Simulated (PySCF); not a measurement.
**Two-photon absorption: SMILES Cn1cccc1, C₅H₇N**

Geometry:
| atom | x (Å) | y (Å) | z (Å) |
| --- | --- | --- | --- |
| C1 | 1.846 | 0.017 | 0.241 |
| N2 | 0.422 | 0.005 | 0.077 |
| C3 | -0.360 | -1.104 | 0.023 |
| C4 | -1.656 | -0.718 | -0.188 |
| C5 | -1.657 | 0.687 | -0.271 |
| C6 | -0.363 | 1.099 | -0.107 |
| H7 | 2.156 | 0.941 | 0.729 |
| H8 | 2.357 | -0.055 | -0.725 |
| H9 | 2.155 | -0.827 | 0.859 |
| H10 | 0.060 | -2.084 | 0.143 |
| H11 | -2.507 | -1.364 | -0.269 |
| H12 | -2.511 | 1.317 | -0.428 |
| H13 | 0.054 | 2.088 | -0.103 |

Computed, not measured: TDDFT B3LYP/def2-SVPD excited states, vertical, gas phase (PySCF). Geometry: GFN2-xTB.

States above about 5.9 eV lie in this functional's continuum (it starts at minus the energy of the highest occupied orbital, well below the true ionisation energy for most functionals) and depend on the basis.

Q: How strongly do the lowest singlets absorb one photon, and two photons of half the energy?

A: δ for parallel linear polarisation; σ at the peak of a Lorentzian of half width 0.1 eV, single beam; Ω is circular over linear.
| state | E (eV) | f | photon λ (nm) | δ (au) | σ (GM) | Ω | main |
| --- | --- | --- | --- | --- | --- | --- | --- |
| S1 | 5.46 | 0.000 | 455 | 55.2 | 0.60 | 1.50 | HOMO→LUMO 0.98 |
| S2 | 6.12 | 0.017 | 405 | 23.4 | 0.32 | 1.50 | HOMO−1→LUMO 0.98 |
| S3 | 6.19 | 0.122 | 401 | 24.5 | 0.34 | 1.50 | HOMO→LUMO+1 0.94 |
| S4 | 6.28 | 0.001 | 395 | 20.8 | 0.30 | 1.50 | HOMO→LUMO+2 0.97 |
| S5 | 6.33 | 0.023 | 392 | 48.4 | 0.71 | 1.32 | HOMO−1→LUMO+1 0.63, HOMO→LUMO+4 0.30 |

Among these, the strongest one-photon state is S3, the strongest two-photon state S5, with a dipole change of 1.4 D (relaxed, norm of the difference vector).

Cost: the PySCF run behind this (13 atoms in its input) needed 22 s (wall time) on one thread of Arm Neoverse V2. The host was shared with other jobs, which can slow a run.
